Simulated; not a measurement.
Job for the program: R-r2SCAN/def2-TZVPPD on CH4 (SMILES C) with ghost functions, monomers drawn apart or pushed together. Files ending in .json are basis or fitting sets from the Basis Set Exchange.

Input:
```yaml
crystal:
  periodic: [false, false, false]
  atoms:
    - {symbol: C, position_ang: [-0.02306616, 0.00422561, -0.17709725]}
    - {symbol: H, position_ang: [-0.03907513, 0.12355951, -1.25930005]}
    - {symbol: H, position_ang: [0.86418262, -0.56111658, 0.10647399]}
    - {symbol: H, position_ang: [0.00303375, 0.98590100, 0.29381095]}
    - {symbol: H, position_ang: [-0.92088547, -0.52784440, 0.13624174]}
basis:
  gaussian:
    orbitals: def2-TZVPPD.json
    ghost_atoms:
      - {symbol: O, position_ang: [-1.17206476, 0.41442328, 3.84543833]}
      - {symbol: S, position_ang: [0.03071558, -0.36973750, 3.76094750]}
      - {symbol: O, position_ang: [1.30148193, 0.30284681, 3.79974609]}
hamiltonian:
  xc: {name: r2SCAN}
scf: {lower_state_search: off}
```

It printed:

```
WARN dft: RAYON_NUM_THREADS=1 ignored (pool sized by the plan → 1); use --threads N
Functional definition: r2SCAN
these checks for a lower state are left out or cut short: stability, starts, cluster_reference, orbital_swaps, neighbouring_geometries, increment
integrals: 0.14 GiB planned
1089 factors; their error is unknown
mean field: 1.00 GiB planned
mean field evaluation 1: about -1096.0209 eV, gradient 5.2e1 eV
mean field evaluation 2: about -1093.0826 eV, gradient 5.8e1 eV
mean field evaluation 4: about -1102.1017 eV, gradient 1.8e-1 eV
mean field evaluation 8: about -1102.0857 eV, gradient 4.4e-1 eV
mean field evaluation 16: about -1102.0859 eV, gradient 3.9e-6 eV
mean field -1102.08592259 eV, -40.5009106344 hartree, gradient 3.9e-6 eV, S^2 0.000000; 0 other end points of the search recorded, 0 dependent functions left out
reference -1102.08593197 eV, -40.5009109790 hartree; 5, 5 occupied and 231, 231 virtual orbitals, 1089 factors
Total energy: -1102.08593197 eV, -40.5009109790 hartree
Checks for a lower state left out: stability, starts, cluster_reference, orbital_swaps, neighbouring_geometries, increment
```

The calculation finished and met its thresholds.

Cost: about 2.0 core-seconds (a rough figure).
